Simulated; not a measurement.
# Molecular dynamics of H2S + H4N, charge +1

The input (input.yaml):

```yaml
crystal:
  periodic: [false, false, false]
  atoms:
    - { symbol: "N", position_ang: [-0.147972, -0.282232, -1.266065] }
    - { symbol: H, position_ang: [0.635086, -0.797605, -1.691492] }
    - { symbol: H, position_ang: [-0.275155, 0.609763, -1.763344] }
    - { symbol: H, position_ang: [0.070502, -0.097816, -0.230987] }
    - { symbol: H, position_ang: [-1.007013, -0.842579, -1.350654] }
    - { symbol: S, position_ang: [0.70848, 0.171068, 1.821246] }
    - { symbol: H, position_ang: [-0.400341, -0.24253, 2.480909] }
    - { symbol: H, position_ang: [0.416413, 1.48193, 2.000386] }
total_charge: 1
basis:
  gaussian: { orbitals: def2-SVP }
hamiltonian:
  xc: b3lyp
  dispersion: d4
md:
  timestep: 0.5
  n_steps: 100
  ensemble: nvt_nose_hoover
  temperature: 100.0
  initial_velocities: maxwell_boltzmann
  seed: 981016
  nose_hoover: { tau: 50.0, chain_length: 3 }
scf:
  lower_state_search: "off"
```

Command:

```bash
$ dft run input.yaml --threads 1 --pin off --max-ram 2048MiB --backend cpu --events-out ev --progress --plain --runs-dir out
```

It starts from a relaxed structure.

Output, in part (one step line in 4, the closing report, with atoms numbered from 0; the dipole of an ion depends on the origin):

```
md step     0: t =     0.00 fs  T =   100.0 K  F+E_penalty+E_count = -12412.93793510 eV  E_kin = 0.077556 eV  conserved = -12412.86037910 eV  (13 SCF iters)
md step     4: t =     2.00 fs  T =    61.2 K  F+E_penalty+E_count = -12412.90723366 eV  E_kin = 0.047437 eV  conserved = -12412.85980404 eV  (17 SCF iters)
md step     8: t =     4.00 fs  T =    56.3 K  F+E_penalty+E_count = -12412.90363859 eV  E_kin = 0.043701 eV  conserved = -12412.85999662 eV  (17 SCF iters)
md step    12: t =     6.00 fs  T =    63.6 K  F+E_penalty+E_count = -12412.90924156 eV  E_kin = 0.049359 eV  conserved = -12412.86006919 eV  (16 SCF iters)
md step    16: t =     8.00 fs  T =    55.4 K  F+E_penalty+E_count = -12412.90250668 eV  E_kin = 0.042948 eV  conserved = -12412.85991997 eV  (16 SCF iters)
md step    20: t =    10.00 fs  T =    64.3 K  F+E_penalty+E_count = -12412.90933515 eV  E_kin = 0.049859 eV  conserved = -12412.86008082 eV  (16 SCF iters)
md step    24: t =    12.00 fs  T =    62.9 K  F+E_penalty+E_count = -12412.90783156 eV  E_kin = 0.048768 eV  conserved = -12412.85999041 eV  (16 SCF iters)
md step    28: t =    14.00 fs  T =    52.9 K  F+E_penalty+E_count = -12412.89988216 eV  E_kin = 0.041043 eV  conserved = -12412.86012585 eV  (16 SCF iters)
md step    32: t =    16.00 fs  T =    22.8 K  F+E_penalty+E_count = -12412.87585084 eV  E_kin = 0.017651 eV  conserved = -12412.85974915 eV  (13 SCF iters)
md step    36: t =    18.00 fs  T =    47.9 K  F+E_penalty+E_count = -12412.89540125 eV  E_kin = 0.037172 eV  conserved = -12412.86006459 eV  (16 SCF iters)
md step    40: t =    20.00 fs  T =    55.8 K  F+E_penalty+E_count = -12412.90099170 eV  E_kin = 0.043284 eV  conserved = -12412.86016727 eV  (16 SCF iters)
md step    44: t =    22.00 fs  T =    32.7 K  F+E_penalty+E_count = -12412.88214929 eV  E_kin = 0.025368 eV  conserved = -12412.85971637 eV  (13 SCF iters)
md step    48: t =    24.00 fs  T =    62.2 K  F+E_penalty+E_count = -12412.90487782 eV  E_kin = 0.048205 eV  conserved = -12412.86027024 eV  (16 SCF iters)
md step    52: t =    26.00 fs  T =    37.6 K  F+E_penalty+E_count = -12412.88465566 eV  E_kin = 0.029197 eV  conserved = -12412.85985870 eV  (16 SCF iters)
md step    56: t =    28.00 fs  T =    35.3 K  F+E_penalty+E_count = -12412.88233241 eV  E_kin = 0.027378 eV  conserved = -12412.85987446 eV  (13 SCF iters)
md step    60: t =    30.00 fs  T =    60.3 K  F+E_penalty+E_count = -12412.90101306 eV  E_kin = 0.046762 eV  conserved = -12412.86009866 eV  (16 SCF iters)
md step    64: t =    32.00 fs  T =    59.5 K  F+E_penalty+E_count = -12412.89905565 eV  E_kin = 0.046122 eV  conserved = -12412.85998505 eV  (16 SCF iters)
md step    68: t =    34.00 fs  T =    53.7 K  F+E_penalty+E_count = -12412.89328927 eV  E_kin = 0.041617 eV  conserved = -12412.85993290 eV  (16 SCF iters)
md step    72: t =    36.00 fs  T =    59.4 K  F+E_penalty+E_count = -12412.89646981 eV  E_kin = 0.046041 eV  conserved = -12412.85991664 eV  (16 SCF iters)
md step    76: t =    38.00 fs  T =    73.0 K  F+E_penalty+E_count = -12412.90560713 eV  E_kin = 0.056605 eV  conserved = -12412.86011158 eV  (16 SCF iters)
md step    80: t =    40.00 fs  T =    51.0 K  F+E_penalty+E_count = -12412.88664857 eV  E_kin = 0.039557 eV  conserved = -12412.85977212 eV  (17 SCF iters)
md step    84: t =    42.00 fs  T =    66.8 K  F+E_penalty+E_count = -12412.89772220 eV  E_kin = 0.051843 eV  conserved = -12412.85995342 eV  (16 SCF iters)
md step    88: t =    44.00 fs  T =    79.7 K  F+E_penalty+E_count = -12412.90572694 eV  E_kin = 0.061800 eV  conserved = -12412.86013339 eV  (16 SCF iters)
md step    92: t =    46.00 fs  T =    50.9 K  F+E_penalty+E_count = -12412.88115547 eV  E_kin = 0.039455 eV  conserved = -12412.85963155 eV  (17 SCF iters)
md step    96: t =    48.00 fs  T =    82.5 K  F+E_penalty+E_count = -12412.90435570 eV  E_kin = 0.063972 eV  conserved = -12412.86012329 eV  (16 SCF iters)
md step   100: t =    50.00 fs  T =    76.2 K  F+E_penalty+E_count = -12412.89688347 eV  E_kin = 0.059129 eV  conserved = -12412.85993084 eV  (16 SCF iters)
Total energy: -12412.89709115 eV, -456.1655543359 hartree
Atom 0 at    -0.146913    -0.281091    -1.251893 Å, force     0.406449     0.023938     0.849534 eV/Å
Atom 1 at     0.768310    -0.574078    -1.628687 Å, force    -0.158050    -0.029482     0.060509 eV/Å
Atom 2 at    -0.463206     0.547012    -1.734916 Å, force    -0.201984     0.704628    -0.535156 eV/Å
Atom 3 at    -0.039327    -0.031370    -0.197038 Å, force     0.230665    -0.269770    -0.405515 eV/Å
Atom 4 at    -0.845097    -1.011841    -1.379710 Å, force    -0.188410    -0.422593    -0.038200 eV/Å
Atom 5 at     0.702778     0.160688     1.813589 Å, force    -0.009650     0.126584     0.008347 eV/Å
Atom 6 at    -0.506284    -0.003532     2.388985 Å, force    -0.110729    -0.069990     0.141273 eV/Å
Atom 7 at     0.691720     1.499258     2.042787 Å, force     0.031710    -0.063316    -0.080792 eV/Å
Dipole moment:    -0.544059    -0.040359    -1.320175 e Å
```

All steps were run. The conserved energy stayed within 0.094 meV per atom of its start (net change 0.056 meV per atom), so the integration is sound. The mean temperature of the second half is 40 % below the set value. A run of 0.05 ps of so small a system gives no equilibrium averages.

The same pairs are bonded in the first frame and the last. Pairs count as bonded within 1.25 times the sum of covalent radii (0.12 Å more for H–H).

Last frame:

```xyz
8
Properties=species:S:1:pos:R:3
N -0.147 -0.281 -1.252
H 0.768 -0.574 -1.629
H -0.463 0.547 -1.735
H -0.039 -0.031 -0.197
H -0.845 -1.012 -1.380
S 0.703 0.161 1.814
H -0.506 -0.004 2.389
H 0.692 1.499 2.043
```

Time of the run: 2.7 min on 1 thread of Arm Neoverse N1 (shared host), peak memory 0.094 GiB.
